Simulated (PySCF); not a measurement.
Thioacetone, C₃H₆S.
Numbering: `[CH3:1][C:2]([CH3:3])=[S:4]` (hydrogens: H5, H6, H7 on C1; H8, H9, H10 on C3)

Method used: PBE0-D3(BJ)/def2-TZVP geometry optimisation, gas phase (PySCF 2.14.0).

**Question.** List the bond lengths and angles at this level.

**Answer.** 
| bond | length (Å) | order |
| --- | --- | --- |
| C1–C2, C2–C3 | 1.493 | single |
| C2=S4 | 1.619 | double |
| C1–H5 and 4 like bonds | 1.092 | single |
| C3–H9 | 1.096 | single |

Bonds in one row agree within 0.01 Å and their mean is given. Orders are formal, as drawn. A selection of angles:
| angle | degrees |
| --- | --- |
| C2–C1–H5 | 110.1 |
| C2–C1–H7 | 111.7 |
| H5–C1–H6 | 106.2 |
| H5–C1–H7 | 109.7 |
| C1–C2–C3 | 115.0 |
| C1–C2–S4 | 122.5 |
| C3–C2–S4 | 122.5 |

The 4 heavy atoms lie in one plane (0.002 Å rms).

Stationary, but not proved a minimum.

The PBE0-D3(BJ)/def2-TZVP geometry optimisation behind this (10 atoms in its input) took 41 s (wall time) on one thread of Arm Neoverse V2, with a peak memory of 0.73 GiB. The host was shared with other jobs.
